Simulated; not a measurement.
Highest harmonic wavenumber: B3LYP/6-31G* against CCSD(T) for 8 species with O–H bonds (cm⁻¹; each level at its own relaxed geometries; where no basis is named, def2-TZVP; correlated levels with the program's default frozen cores; DFT functionals carry a dispersion term only where D3 is named; B3LYP without a tag has the VWN-RPA local term).

| species | quantity | B3LYP/6-31G* | MP2 | CCSD(T) | B3LYP/6-31G* − CCSD(T) |
|---|---|---|---|---|---|
| K(OH), singlet | highest mode | 3812 | 3897 | 3881 | -70 |
| [H3O2]+, singlet | highest mode | 3570 | 3638 | 3622 | -52 |
| water, singlet | highest mode | 3849 | 3946 | 3912 | -63 |
| [HOSi]+, singlet | highest mode | 3771 | 3790 | 3816 | -45 |
| Li(OH), singlet | highest mode | 3924 | 4001 | 3997 | -73 |
| [GeHO]+, singlet | highest mode | 3745 | 3774 | 3806 | -61 |
| hydrogen peroxide, singlet | highest mode | 3709 | 3776 | 3761 | -52 |
| hydronium, singlet | highest mode | 3610 | 3684 | 3681 | -70 |

Over these rows B3LYP/6-31G* lies above CCSD(T) in 0 and below it in 8. Mean signed difference -60.7 cm⁻¹ (median -62.0), mean absolute 60.7 cm⁻¹. Range: -73 (Li(OH), singlet) to -45 ([HOSi]+, singlet); nearest: [HOSi]+, singlet.

Modes are matched by rank, not by symmetry. CCSD(T) is a level with limits of its own, so these are differences from it and not errors. Atoms up to krypton are treated without relativity. How the rows were picked: each rests on the lowest structure that CCSD(T) found for a species, here main-group singlets alone with hydrogen on one element at most, and only if it has the bonds drawn (isomer and cluster sets apart). 9 such values of this class stand on points that pass the checks (modes over 15 cm⁻¹, clear bonding, no singlet with degenerate open orbitals and, where defined, T1 under 0.022 for singlets or 0.03 for open shells and <S²> within 0.1 of the pure value); d metals and atoms beyond krypton are not taken. For 8 of them B3LYP/6-31G* reaches like points (same bonds, angles within 12°, torsions within 30°, angle sums at three-coordinate atoms within 8°) that pass too; the other 1 are left out, so the spread may be understated. All of them are shown. Differences are taken before rounding.
